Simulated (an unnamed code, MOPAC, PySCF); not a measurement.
Quantity: vertical ionisation energy (energy after one electron is removed minus that of the parent at the parent's geometry), in eV, for 12 gas-phase cases. Each level is set beside frozen-core CCSD(T)/cc-pVTZ (unnamed code) at the same geometry; that level has limits of its own, so these are differences and not errors against nature. The cases were drawn at random from main-group species without core potentials whose T1 diagnostic is under 0.02 (0.04 for open shells) and whose DFT solution showed no instability where it was tested. HF, MP2 and DFT values come from PySCF or the unnamed code, semi-empirical ones (differences of heats of formation) from MOPAC.

| case | reference level | PBE-D3(BJ)/def2-TZVP |
|---|---|---|
| `CCC=[SiH2]` (C–C–C–Si torsion 119°) | 8.32 | 8.18 |
| `CB1B=C1` | 10.16 | 9.85 |
| `BBCC` | 10.48 | 9.87 |
| `C1CSC1` | 8.61 | 8.42 |
| `C[C+](F)F` | 21.90 | 21.16 |
| `CB(C)O` (C–B–O–H torsion 2°) | 10.96 | 10.29 |
| `C1=C[SiH2]1` | 9.79 | 9.70 |
| `CC(C)=S` | 8.55 | 8.40 |
| `N` | 10.86 | 10.98 |
| `B=C=CO` | 8.67 | 8.62 |
| `[H]/[O+]=C/SC` (C–S–C–O torsion 0°) | 16.44 | 16.28 |
| `C=[Si](C)C` | 7.99 | 7.95 |

Task: How far do PBE and the other levels lie from the reference level over this set, and where does PBE do worst and best?

Result: 
```csv
level,cases,mean signed difference,mean absolute difference,largest
PBE-D3(BJ)/def2-TZVP,12,-0.253,0.273,-0.74
PBE0-D3(BJ)/def2-TZVP,4,-0.146,0.146,-0.211
ωB97X-D3(BJ)/def2-TZVP,5,-0.020,0.069,-0.149
frozen-core MP2/cc-pVTZ,12,+0.075,0.080,+0.181
B3LYP/6-31G*,10,-0.233,0.233,-0.51
PBE/6-31G*,10,-0.354,0.354,-0.90
SVWN5/6-31G*,10,-0.183,0.215,-0.79
minus the HOMO energy of AM1,12,-0.124,0.433,-1.56
minus the HOMO energy of B3LYP/6-31G*,12,-2.92,2.92,-3.95
minus the HOMO energy of HF/3-21G,12,+0.378,0.45,+1.05
minus the HOMO energy of HF/6-31G*,12,+0.323,0.45,+0.90
minus the HOMO energy of HF/STO-3G,12,-1.66,1.67,-3.00
minus the HOMO energy of PBE-D3(BJ)/def2-TZVP,12,-3.72,3.72,-4.79
minus the HOMO energy of PBE0-D3(BJ)/def2-TZVP,4,-2.22,2.22,-2.35
minus the HOMO energy of PM3,12,+0.162,0.64,+1.20
minus the HOMO energy of PM6,12,-0.45,0.51,-1.15
minus the HOMO energy of PM7,12,-0.084,0.54,-1.27
minus the HOMO energy of SVWN5/6-31G*,12,-3.91,3.91,-5.38
minus the HOMO energy of ωB97X-D3(BJ)/def2-TZVP,5,+0.108,0.108,+0.194
HF/6-31G*,10,-1.19,1.19,-1.72
HF/cc-pVTZ,12,-1.13,1.13,-1.57
```
PBE-D3(BJ)/def2-TZVP lies farthest off for `C[C+](F)F` (-0.74 eV); `CB(C)O` (C–B–O–H torsion 2°) (-0.67 eV); `BBCC` (-0.61 eV). It lies closest for `C=[Si](C)C` (-0.040 eV); `B=C=CO` (-0.051 eV); `C1=C[SiH2]1` (-0.094 eV).
